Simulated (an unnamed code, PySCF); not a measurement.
Gas-phase reaction (SMILES): C=O (CH2O) [formaldehyde] → [CH]=O + H atom; the C-H bond at the site shown breaks (other sites are not compared here).

Structures are relaxed separately at B3LYP-D3(BJ)/def2-TZVP in the unnamed code. Cores are frozen in the correlated levels unless marked. Open shells are spin-unrestricted. Spin-orbit coupling is left out. Non-relativistic. Basis-set limits of correlation are two-point, X^-3; Hartree-Fock from the larger set. Thermal terms are rigid-rotor harmonic-oscillator values from B3LYP-D3(BJ) frequencies (PySCF) at 298.15 K and 1 atm. 1 Eh = 627.5095 kcal/mol. Atoms have translation alone. Electronic entropy comes from spin alone.

```json
[
 {"species": "C=O (CH2O)", "E, CCSD(T)/CBS(def2-TZVPPD,def2-QZVPPD) (unnamed code) (Eh)": "-114.38829", "E, wB97X-V/def2-TZVPD (unnamed code) (Eh)": "-114.51118", "H - E (Eh)": "0.03033", "G - E (Eh)": "0.00552"},
 {"species": "[CH]=O", "E, CCSD(T)/CBS(def2-TZVPPD,def2-QZVPPD) (unnamed code) (Eh)": "-113.73632", "E, wB97X-V/def2-TZVPD (unnamed code) (Eh)": "-113.86123", "H - E (Eh)": "0.01675", "G - E (Eh)": "-0.00871"},
 {"species": "H atom", "E, CCSD(T)/CBS(def2-TZVPPD,def2-QZVPPD) (unnamed code) (Eh)": "-0.49998", "E, wB97X-V/def2-TZVPD (unnamed code) (Eh)": "-0.50049", "H - E (Eh)": "0.00236", "G - E (Eh)": "-0.01065"}
]
```

Task: Work out ΔE and ΔH, ΔG, ΔS and the equilibrium constant at 298.15 K at the first level, then ΔH at the second.

Result: 
1. ΔE = [(-113.73632) + (-0.49998)] - [(-114.38829)] = 0.15199 Eh = 95.4 kcal/mol at CCSD(T)/CBS(def2-TZVPPD,def2-QZVPPD).
2. The terms H - E add up to -0.01122 Eh, so ΔH = (0.15199 + (-0.01122))×627.5095 = 88.3 kcal/mol.
3. The terms G - E add up to -0.02488 Eh, so ΔG = 79.8 kcal/mol, and ΔS = (-0.01122 - (-0.02488))×627509.5/298.15 = 28.7 cal/(mol K).
4. log10 K = -ΔG/(RT ln 10) = -58.5, with RT ln 10 = 1.3642 kcal/mol.
5. With ΔH and ΔS taken as constant, ΔG changes sign near ΔH/ΔS = 3080 K, a rough figure that leaves out heat capacities.
6. At wB97X-V/def2-TZVPD the same steps give ΔE = 93.8 and ΔH = 86.7 kcal/mol, a shift of -1.6 from the first level.
7. Tabulated enthalpies of formation (C=O (CH2O) -26.1 kcal/mol, ATcT 1.112; [CH]=O 10.0 kcal/mol, G2/97 table; H atom 52.1 kcal/mol, ATcT 1.112) give ΔH = 88.2, so the errors are +0.1 and -1.5 kcal/mol; the tables hold anharmonic motion, scalar relativity, spin-orbit effects, which both levels lack, and core correlation, which the frozen-core level lacks. G2/97 and CRC values are older and not checked against later work.
